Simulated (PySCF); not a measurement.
Rock-salt MgS, treated with EOM-CCSD (GTH pseudopotentials, Gaussian basis, TZ basis; PySCF).

The same calculation (at the measured cell, 17.609 Å³/atom) with different numerical settings; throughout: k mesh 2×2×2:

```
run  orbitals correlated  gap over the k-points evaluated (eV)   rough time
---  -------------------  ------------------------------------  -----------
1                     14                                 3.758  10 core-min
2                     27                                 3.774  60 core-min
3                     40                                 3.788     5 core-h
```

In the column gap over the k-points evaluated (eV) the first row differs from the last by -0.030 and the next to last by -0.014.

The last row is no converged limit: the gaps are for one 2×2×2 k mesh, with no extrapolation to the infinite crystal and no Madelung shift. That finite-size error is far larger than the differences between the rows, so the gaps themselves aren't predictions for bulk MgS.
